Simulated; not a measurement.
**C3H6 (cyclopropane) at LC-wPBE/cc-pVDZ-DK (sfX2C, accuracy low, xc omega 0.6)**

What is the vertical ionisation energy of C3H6 (cyclopropane) at LC-wPBE/cc-pVDZ-DK (sfX2C, accuracy low, xc omega 0.6)? 

The results are computed with an electronic-structure code.

### Step 1. The molecule

C3H6 has 9 atoms, charge 0, and is taken as a singlet. SMILES: `C1CC1`. Geometry: relaxed at PBE0-D4/def2-TZVP.

Bond lengths: C1–C2 1.497 Å, C1–C3 1.497 Å, C2–C3 1.497 Å, C1–H4 1.083 Å, C1–H5 1.083 Å, C2–H6 1.083 Å, C2–H7 1.083 Å, C3–H8 1.083 Å, C3–H9 1.083 Å. Some angles: C1–C2–C3 60.0°, C2–C1–C3 60.0°, C1–C3–C2 60.0°, C1–C2–H6 118.0°, C1–C2–H7 118.0°, C3–C2–H6 118.0°, C3–C2–H7 118.0°, C2–C1–H4 118.0°, C2–C1–H5 118.0°, C3–C1–H4 118.0°.

### Step 2. Energy and gradient at LC-wPBE/cc-pVDZ-DK (sfX2C, accuracy low, xc omega 0.6)

The input, in.yaml:

```yaml
crystal:
  periodic: [false, false, false]
  atoms:
    - {symbol: C, position_ang: [-0.517900, 0.019300, -0.686000]}
    - {symbol: C, position_ang: [0.732100, 0.469600, 0.003900]}
    - {symbol: C, position_ang: [-0.184700, -0.504300, 0.676400]}
    - {symbol: H, position_ang: [-1.333400, 0.726200, -0.773800]}
    - {symbol: H, position_ang: [-0.419800, -0.654400, -1.528000]}
    - {symbol: H, position_ang: [0.766100, 1.482700, 0.384900]}
    - {symbol: H, position_ang: [1.679800, 0.102000, -0.369100]}
    - {symbol: H, position_ang: [0.140000, -1.533900, 0.760300]}
    - {symbol: H, position_ang: [-0.773700, -0.153400, 1.514500]}
basis:
  gaussian:
    orbitals: cc-pVDZ-DK.json
magnetization:
  spin_polarized: false
  initial_magnetization: 0
hamiltonian:
  xc: {name: LC-wPBE, parameters: {omega: 0.6/bohr}}
accuracy: low
output: {forces: true, orbitals: {seedname: orbitals}}
```

The basis set cc-pVDZ-DK is read from a file made from the Basis Set Exchange's data (not shown).

The run is started by

```
$ dft run in.yaml --threads 1 --pin off --max-ram 2610MiB --events-out events.jsonl --progress --plain --runs-dir runs
```

What it wrote (excerpt; [...] marks lines left out):

```text
Warning: RAYON_NUM_THREADS=1 ignored (pool sized by the plan → 1); use --threads N
Functional definition: LC-wPBE
  name "LC-wPBE"
[...]
  with omega = 0.6/bohr from the input
888 factors; their error is unknown
405 factors; integrals over basis functions are off by at most 7.6e-6 eV
[...]
mean field -3207.84270219 eV, -117.8860449517 hartree, gradient 1.2e-5 eV, S^2 0.000000; 0 other end points of the search recorded, 0 dependent functions left out
[...]
reference -3207.84270219 eV, -117.8860449517 hartree; 12, 12 occupied and 60, 60 virtual orbitals, 888 factors
Total energy: -3207.84270219 eV, -117.8860449517 hartree
Relativity: scalar
Atom 0 at    -0.517900     0.019300    -0.686000 Å, force     0.314433    -0.015044     0.408592 eV/Å
Atom 1 at     0.732100     0.469600     0.003900 Å, force    -0.432191    -0.277703    -0.000835 eV/Å
Atom 2 at    -0.184700    -0.504300     0.676400 Å, force     0.117274     0.295033    -0.405057 eV/Å
Atom 3 at    -1.333400     0.726200    -0.773800 Å, force    -0.011366     0.018969     0.010910 eV/Å
Atom 4 at    -0.419800    -0.654400    -1.528000 Å, force     0.013063    -0.018950    -0.009041 eV/Å
Atom 5 at     0.766100     1.482700     0.384900 Å, force    -0.013315     0.014388     0.008853 eV/Å
Atom 6 at     1.679800     0.102000    -0.369100 Å, force     0.012122    -0.020073    -0.010811 eV/Å
Atom 7 at     0.140000    -1.533900     0.760300 Å, force     0.012075    -0.016797    -0.011432 eV/Å
Atom 8 at    -0.773700    -0.153400     1.514500 Å, force    -0.012095     0.020177     0.008821 eV/Å
Dipole moment:     0.000004    -0.000003     0.000001 e Å
```

Run time: 2.2 s. Hardware: 1 thread of AMD EPYC 7R43 (Zen 3), shared host; peak memory 0.14 GiB.

### Step 3. The doublet cation, same level

in.yaml, as its differences from that of step 2:

```diff
@@ -1 +1,4 @@
+basis:
+  gaussian:
+    orbitals: cc-pVDZ-DK.json
 crystal:
@@ -12,8 +15,6 @@
     - {symbol: H, position_ang: [-0.773700, -0.153400, 1.514500]}
-basis:
-  gaussian:
-    orbitals: cc-pVDZ-DK.json
+total_charge: 1
 magnetization:
   spin_polarized: false
-  initial_magnetization: 0
+  initial_magnetization: 1
 hamiltonian:
```

The basis set cc-pVDZ-DK is read from a file made from the Basis Set Exchange's data (not shown).

The run is started by

```
$ dft run in.yaml --threads 1 --pin off --max-ram 2610MiB --events-out events.jsonl --progress --plain --runs-dir runs
```

What it wrote (excerpt; [...] marks lines left out):

```text
Warning: RAYON_NUM_THREADS=1 ignored (pool sized by the plan → 1); use --threads N
[... 2 set-up lines as earlier in the session ...]
[...]
  with omega = 0.6/bohr from the input
888 factors; their error is unknown
405 factors; integrals over basis functions are off by at most 7.6e-6 eV
[...]
mean field -3196.79504781 eV, -117.4800511417 hartree, gradient 7.9e-6 eV, S^2 0.750000; 2 other end points of the search recorded, 0 dependent functions left out
[...]
reference -3196.79504782 eV, -117.4800511418 hartree; 12, 11 occupied and 60, 61 virtual orbitals, 888 factors
Total energy: -3196.79504782 eV, -117.4800511418 hartree
Relativity: scalar
Atom 0 at    -0.517900     0.019300    -0.686000 Å, force     3.146861     3.347886    -2.316905 eV/Å
Atom 1 at     0.732100     0.469600     0.003900 Å, force    -1.143358     1.805195    -4.677413 eV/Å
Atom 2 at    -0.184700    -0.504300     0.676400 Å, force    -1.298523    -3.344611     4.544508 eV/Å
Atom 3 at    -1.333400     0.726200    -0.773800 Å, force    -0.395733    -0.064377     0.766288 eV/Å
Atom 4 at    -0.419800    -0.654400    -1.528000 Å, force     0.073593    -0.774479     0.379019 eV/Å
Atom 5 at     0.766100     1.482700     0.384900 Å, force    -0.401780    -0.070010     0.761931 eV/Å
Atom 6 at     1.679800     0.102000    -0.369100 Å, force     0.068841    -0.776995     0.374731 eV/Å
Atom 7 at     0.140000    -1.533900     0.760300 Å, force     0.019388    -0.128214     0.047411 eV/Å
Atom 8 at    -0.773700    -0.153400     1.514500 Å, force    -0.069289     0.005605     0.120430 eV/Å
Dipole moment:    -0.024170    -0.061820     0.083951 e Å
```

Wall time 17 s (1 thread of AMD EPYC 7R43 (Zen 3), shared host); peak memory 0.19 GiB.

### Step 4. Outcome

At LC-wPBE/cc-pVDZ-DK (sfX2C, accuracy low, xc omega 0.6):

| quantity | value |
| --- | --- |
| singlet C3H6: total energy | -117.88604 Eh |
| singlet C3H6: dipole moment | 0.00 D |
| singlet C3H6: HOMO energy | -11.85 eV |
| singlet C3H6: LUMO energy | 4.73 eV |
| singlet C3H6: HOMO–LUMO gap | 16.58 eV |
| singlet C3H6: largest force on an atom | 0.516 eV/Å |
| doublet cation: total energy | -117.48005 Eh |
| doublet cation: ⟨S²⟩ | 0.750 |
| doublet cation: largest force on an atom | 5.790 eV/Å |
| vertical ionisation energy (to the doublet cation) | 11.048 eV |

What this shows: Removing an electron at fixed nuclei costs 11.05 eV (1066 kJ/mol). The largest force (singlet C3H6) is 0.52 eV/Å: the shape isn't a stationary point for this species at this level. The negative HOMO energy of the first species, 11.85 eV, lies 0.80 eV above that difference. Mulliken charges (singlet C3H6) run from -0.13 on C3 to +0.06 on H6; they depend strongly on the basis. The accuracy setting (singlet C3H6) is loose, so the last digits carry no meaning. Mulliken charges (doublet cation) run from -0.05 on C2 to +0.18 on H8; they depend strongly on the basis.
